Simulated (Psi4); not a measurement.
**UMP3/def2-TZVPPD run of AlO (oxoaluminum)**

What is the vertical doublet–quartet gap of AlO (oxoaluminum) at UMP3/def2-TZVPPD? 

The results are computed with Psi4 1.11.

1 further run of the same task is left out (it didn't finish).

### 1 The structure to begin with

AlO has 2 atoms, charge 0, and is taken as a doublet. SMILES: `[O]=[Al]`. Geometry: relaxed at PBE0-D4/def2-TZVP.

Bond lengths: O1–Al2 1.620 Å.

### 2 A single-point energy at UMP3/def2-TZVPPD

File input.inp:

```
memory 2200 mb

molecule mol {
  0 2
  O
  Al 1 1.61989
  units angstrom
  symmetry c1
  no_reorient
  no_com
}

set basis def2-TZVPPD
set reference uhf
set puream true
set e_convergence 1e-09
set d_convergence 1e-08
set scf_type pk
set num_frozen_docc 6
set maxiter 100
set mp_type conv

E, wfn = energy('mp3', return_wfn=True)
```

Launch:

```bash
$ psi4 -n 1 input.inp input.out
```

input.out, shortened:

```text
[...]
  Running in c1 symmetry.
[...]
  Nuclear repulsion =   33.974177203192809
[...]
  Multiplicity = 2
[...]
  Nalpha       = 11
  Nbeta        = 10
[...]
    Number of basis functions: 88
[...]
   @UHF iter   1:  -316.49462134940359   -7.44934e-01   8.68894e-03 ADIIS/DIIS
[...]
   @UHF iter  85:  -316.77841203664894   -6.82121e-13   4.64650e-09 DIIS
[...]
   @S^2 Observed:                8.099957884E-01
[...]
    Orbital Energies [Eh]
    ---------------------
    Alpha Occupied:
       1A    -58.493414     2A    -20.577732     3A     -4.907883
       4A     -3.225008     5A     -3.215899     6A     -3.215899
       7A     -1.310659     8A     -0.663325     9A     -0.522275
      10A     -0.522275    11A     -0.354754
    Alpha Virtual:
      12A      0.043829    13A      0.043829    14A      0.062123
      15A      0.082978    16A      0.115969    17A      0.118690
      18A      0.118690    19A      0.138109    20A      0.138109
      21A      0.175727    22A      0.175727    23A      0.205615
      24A      0.317741    25A      0.339674    26A      0.339674
[...]
  @UHF Final Energy:  -316.77841203664894
   => Energetics <=
    Nuclear Repulsion Energy =             33.9741772031928093
    One-Electron Energy =                -508.4414419497251174
    Two-Electron Energy =                 157.6888527098833777
    Total Energy =                       -316.7784120366488878
  UHF NO Occupations:
  HONO-2 :    9  A 1.9972708
  HONO-1 :   10  A 1.9764503
[...]
 Multipole Moments:
 ------------------------------------------------------------------------------------
     Multipole            Electronic (a.u.)      Nuclear  (a.u.)        Total (a.u.)
 ------------------------------------------------------------------------------------
 L = 1.  Multiply by 2.5417464519 to convert [e a0] to [Debye]
 Dipole X            :         -0.0000017            0.0000000           -0.0000017
 Dipole Y            :          0.0000010            0.0000000            0.0000010
 Dipole Z            :          1.4730236           -0.5640171            0.9090065
 Magnitude           :                                                    0.9090065
[...]
	SCS-MP2 Total Energy (a.u.)        :  -317.03824154066001
	SOS-MP2 Total Energy (a.u.)        :  -317.03621892031867
[...]
	SOS-PI-MP2 Total Energy (a.u.)     :  -317.05605021906251
[...]
	MP2 Total Energy (a.u.)            :  -317.04228678134263
[...]
	SCS-MP3 Total Energy (a.u.)        :  -317.04021557317321
[...]
	MP3 Total Energy (a.u.)            :  -317.05018291139550
[...]
```

It took 36 s on 1 thread of Intel Xeon at 2.50GHz (Skylake/Cascade Lake), shared host; peak memory 0.78 GiB.

### 3 The quartet at the same level

File job.py:

```python
import psi4

psi4.set_memory('2200 MB')
psi4.set_num_threads(1)
psi4.set_output_file('output.dat', False)

molecule = psi4.geometry("""
0 4
O
Al 1 1.61989
units angstrom
symmetry c1
""")

psi4.set_options({
    'basis': 'def2-TZVPPD',
    'reference': 'uhf',
    'puream': True,
    'e_convergence': 1e-09,
    'd_convergence': 1e-08,
    'scf_type': 'pk',
    'num_frozen_docc': 6,
    'maxiter': 100,
    'mp_type': 'conv',
})

energy_value = psi4.energy('mp3')
print(f'mp3 energy: {energy_value:.10f} Eh')
```

Launch:

```bash
$ python job.py
```

output.dat, shortened:

```text
[...]
  Running in c1 symmetry.
[...]
  Nuclear repulsion =   33.974177203192809
[...]
  Multiplicity = 4
[...]
  Nalpha       = 12
  Nbeta        = 9
[...]
    Number of basis functions: 88
[...]
   @UHF iter   1:  -316.66445118819638   -9.14764e-01   3.33676e-03 ADIIS/DIIS
[...]
   @UHF iter  15:  -316.70661950668909    3.92049e-10   7.17483e-09 DIIS
[...]
   @S^2 Observed:                3.758587475E+00
[...]
  @UHF Final Energy:  -316.70661950668909
   => Energetics <=
    Nuclear Repulsion Energy =             33.9741772031928093
    One-Electron Energy =                -507.6318729129007465
    Two-Electron Energy =                 156.9510762030188573
    Total Energy =                       -316.7066195066890941
  UHF NO Occupations:
  HONO-2 :   10  A 1.0000000
  HONO-1 :   11  A 1.0000000
[...]
 Multipole Moments:
 ------------------------------------------------------------------------------------
     Multipole            Electronic (a.u.)      Nuclear  (a.u.)        Total (a.u.)
 ------------------------------------------------------------------------------------
 L = 1.  Multiply by 2.5417464519 to convert [e a0] to [Debye]
 Dipole X            :          0.0000000            0.0000000            0.0000000
 Dipole Y            :          0.0000000            0.0000000            0.0000000
 Dipole Z            :          1.0321843           -0.5640171            0.4681672
 Magnitude           :                                                    0.4681672
[...]
	SCS-MP2 Total Energy (a.u.)        :  -316.91223192798651
	SOS-MP2 Total Energy (a.u.)        :  -316.90976726924208
[...]
	SOS-PI-MP2 Total Energy (a.u.)     :  -316.92539402020770
[...]
	MP2 Total Energy (a.u.)            :  -316.91716124547537
[...]
	SCS-MP3 Total Energy (a.u.)        :  -316.91529664573426
[...]
	MP3 Total Energy (a.u.)            :  -316.92942011646630
[...]
```

Standard output:

```text
mp3 energy: -316.9294201165 Eh
```

Run time: 25 s. Hardware: 1 thread of Intel Xeon at 2.50GHz (Skylake/Cascade Lake), shared host; peak memory 0.82 GiB.

### 4 Results

At UMP3/def2-TZVPPD, 6 core orbitals frozen:

| quantity | value |
| --- | --- |
| doublet: total energy | -317.05018 Eh |
| doublet: HOMO energy (Hartree–Fock orbitals) (highest over α and β) | -9.65 eV |
| doublet: LUMO energy (Hartree–Fock orbitals) (lowest over α and β) | 0.18 eV |
| doublet: correlation energy (6 core orbitals frozen) | -271.8 mEh |
| doublet: ⟨S²⟩ of the reference determinant | 0.810 |
| quartet: total energy | -316.92942 Eh |
| quartet: HOMO energy (Hartree–Fock orbitals) (highest over α and β) | -6.25 eV |
| quartet: LUMO energy (Hartree–Fock orbitals) (lowest over α and β) | -0.56 eV |
| quartet: correlation energy (6 core orbitals frozen) | -222.8 mEh |
| quartet: ⟨S²⟩ of the reference determinant | 3.759 |
| vertical energy of the quartet above the doublet | 3.286 eV |

In words: At this shape the quartet lies 3.29 eV (317 kJ/mol) above the doublet.
